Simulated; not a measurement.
System: 1T (CdI2-type) PdTe2. Method: PBE-D3(BJ) (PAW).

Settings: plane-wave cutoff 500 eV, scalar-relativistic PAW data made under PBE.

Computed at the level's own relaxed cell.

Q: Predict the volume per atom, lattice parameter a and c axis length.

A: 
* **volume per atom**: 23.86 Å³/atom
* **lattice parameter a**: 4.048 Å
* **c axis length**: 5.045 Å

Spin–orbit coupling is not included.

The computed numbers hold no vibrational or temperature effects.

Cost on a shared machine: about 100 core-seconds (a rough figure).

The program is a code for electronic structure.
